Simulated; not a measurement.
## A reaction path, image by image

CH4O3, closed shell, from a complex of CH₂O₂ ([O][CH][OH]) + H₂O to a complex of CH₂O₂ ([O][CH][OH]) + H₂O; PBE0-D4/def2-SVP. Settings:

```yaml
hamiltonian: {xc: pbe0, dispersion: d4}
neb:
  images: 5
  climbing: true
  max_iterations: 40
  initial_path: idpp
```

First end:

```
atom    x (Å)    y (Å)    z (Å)
  H1  -0.8430  -0.2430   0.3964
  O2  -0.6440  -1.1560   0.0582
  C3   0.4687  -1.0994  -0.6411
  H4   0.7371  -2.0874  -1.0403
  O5   1.1322  -0.1096  -0.8372
  H6   0.1819   1.3537   0.0702
  O7  -0.6383   1.4619   0.5825
  H8  -0.3946   1.8799   1.4114
```

Second end:

H1  (-1.071, 0.456, 0.719)
O2  (-0.537, -1.306, 0.027)
C3  (0.455, -1.109, -0.634)
H4  (0.985, -1.910, -1.169)
O5  (1.043, 0.053, -0.815)
H6  (0.529, 0.741, -0.314)
O7  (-0.760, 1.375, 0.645)
H8  (-0.644, 1.701, 1.541)
(Å)

The ends were relaxed with PBE0-D4 in triple zeta, so they are not quite minima here (largest force components 0.34 and 0.42 eV/Å).

Energies along the converged band: It took 12 iterations. Path lengths are measured after rigid turns and shifts between images are taken out.
| image | path length (Å) | energy (eV) |
| --- | --- | --- |
| 0 | 0.00 | 0.000 |
| 1 | 0.33 | -0.012 |
| 2 | 0.65 | 0.123 |
| 3 (climbing) | 0.98 | 0.411 |
| 4 | 1.31 | 0.123 |
| 5 | 1.63 | -0.012 |
| 6 | 1.96 | 0.000 |
The barrier is narrow on this path: one image carries it, so the band shows its height but not its shape.
Energies count from the first end.

The images between the ends:
Image 1:
```xyz
8
angstrom
H -0.8792 -0.1572 0.3705
O -0.6664 -1.0974 0.0784
C 0.4538 -1.0519 -0.5961
H 0.7593 -2.0547 -0.9587
O 1.1053 -0.0539 -0.8209
H 0.1429 1.3004 -0.0256
O -0.6426 1.4525 0.5438
H -0.2730 1.6622 1.4086
```

Image 2:
```xyz
8
angstrom
H -0.8799 -0.0477 0.4074
O -0.6727 -1.0455 0.1225
C 0.4232 -0.9903 -0.5674
H 0.7702 -1.9651 -0.9609
O 1.0654 0.0263 -0.7950
H 0.1982 1.1122 -0.0642
O -0.6153 1.3649 0.4847
H -0.2890 1.5454 1.3730
```

Image 3:
```xyz
8
angstrom
H -0.8851 0.1478 0.4623
O -0.6599 -1.0808 0.1182
C 0.4007 -0.9796 -0.5507
H 0.8262 -1.9076 -0.9849
O 1.0174 0.0973 -0.7565
H 0.2741 0.9611 -0.1413
O -0.6378 1.2674 0.4823
H -0.3356 1.4945 1.3707
```

Image 4:
```xyz
8
angstrom
H -0.9497 0.3067 0.5327
O -0.6335 -1.1655 0.0887
C 0.3965 -1.0090 -0.5532
H 0.8927 -1.8783 -1.0260
O 0.9948 0.1247 -0.7453
H 0.3970 0.8480 -0.2564
O -0.7168 1.2930 0.5382
H -0.3809 1.4805 1.4214
```

Image 5:
```xyz
8
angstrom
H -1.0687 0.4486 0.6051
O -0.5900 -1.2431 0.0622
C 0.4234 -1.0719 -0.5821
H 0.9669 -1.9083 -1.0670
O 1.0093 0.0785 -0.7940
H 0.4630 0.7840 -0.3266
O -0.7481 1.3768 0.5987
H -0.4558 1.5355 1.5038
```

The band counts as converged below 0.05 eV/Å. Hardware: 2 CPU threads, shared host. Wall time about 67 s.
